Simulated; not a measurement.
C3H7NS can be A, `CNCC=S`, or B, `C/C(S)=C/N`.

Gas-phase electronic energies from the program, PBE0-D4/def2-TZVP geometries. CCSD(T)/CBS adds triple-zeta CCSD(T) − MP2 to the extrapolated MP2 energy (def2 sets, frozen cores). Functionals use def2-TZVPP. B3LYP here is the variant with VWN-RPA as its local correlation; programs differ in this. Each species was taken in one conformer, which may not be the lowest.

A:

Z-matrix (Å, degrees):
```
C
N 1 1.449
H 1 1.102 2 113.7
H 1 1.091 2 109.6 3 121.8
H 1 1.093 2 109.7 3 -120.3
C 2 1.445 1 113.2 3 55.9
H 2 1.010 1 110.4 3 -67.8
C 6 1.495 2 111.2 1 76.5
H 6 1.099 2 108.3 1 -167.4
H 6 1.101 2 114.6 1 -47.9
S 8 1.607 6 126.0 2 -143.4
H 8 1.094 6 113.3 2 37.5
```

B:

Z-matrix (Å, degrees):
```
C
C 1 1.493
H 1 1.095 2 111.6
H 1 1.094 2 110.7 3 120.0
H 1 1.094 2 111.4 3 -119.3
S 2 1.770 1 118.0 3 65.0
C 2 1.342 1 122.9 3 -117.3
H 6 1.348 2 98.9 1 -84.4
N 7 1.369 2 126.9 1 174.3
H 7 1.087 2 118.4 1 -2.0
H 9 1.005 7 116.7 2 152.5
H 9 1.010 7 114.7 2 14.3
```

(1) Which isomer does CCSD(T)/CBS put lower? Give the gap. (An estimate is asked.)

(2) Give E(B) − E(A) in kcal/mol with CCSD(T)/def2-TZVPP, PBE-D4, B2PLYP, PBE0-D4, B3LYP, r2SCAN-D4, CCSD/def2-TZVPP. (Estimate.)

Largest T1 diagnostic: 0.014.

## Answers

(1) Computed: B, by 15.8 kcal/mol.

(2) The calculation gave: CCSD(T)/def2-TZVPP -14.7, PBE-D4 -19.1, B2PLYP -16.2, PBE0-D4 -18.9, B3LYP -16.8, r2SCAN-D4 -19.0, CCSD/def2-TZVPP -14.7. None reverses the order clearly.

The D4 term adds −0.7 kcal/mol with B3LYP and −0.3 kcal/mol with PBE0; it sums over pairs of atoms, weighted by their polarisabilities, and B3LYP, whose exchange is more repulsive, gets the larger term.

Wall-clock times of runs on species here (12 atoms): PBE-D4/def2-TZVPP single point (2 runs), 1.9 to 2.7 s each; PBE0-D4/def2-TZVPP single point (2 runs), 2.2 to 3 s each; r2SCAN-D4/def2-TZVPP single point (2 runs), 2.9 to 4.8 s each; PBE0-D4/def2-TZVP relaxation (2 runs), 24 to 30 s each; CCSD(T)/def2-TZVPP single point (2 runs), 1.8 to 2.8 min each. They ran on 4 threads of Arm Neoverse V1 or Intel Xeon Platinum 8488C. The hosts were shared, and the program was a development build.
